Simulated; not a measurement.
Results of r²SCAN (plane waves, PAW) for rock-salt MgSe.

Settings: plane-wave cutoff 600 eV, 12×12×12 k mesh, scalar-relativistic PAW data made under PBE.

The cell has the measured lattice: a = 5.4600 Å, b = 5.4600 Å, c = 5.4600 Å, α = 90.00°, β = 90.00°, γ = 90.00°.

Predict the elastic constant C12, Young modulus, elastic constant C44, Poisson ratio, polycrystal shear modulus (Hill average) and elastic constant C11.


elastic constant C12: 37.7 GPa
Young modulus: 115 GPa
elastic constant C44: 48.8 GPa
Poisson ratio: 0.217
polycrystal shear modulus (Hill average): 47.4 GPa
elastic constant C11: 129 GPa

Note: the cell isn't this level's own, so it is under some stress, which shifts stiffness and frequencies.

Elastic constants are with the ions relaxed.

Static lattice: no zero-point or thermal effects.

The program is a first-principles code.
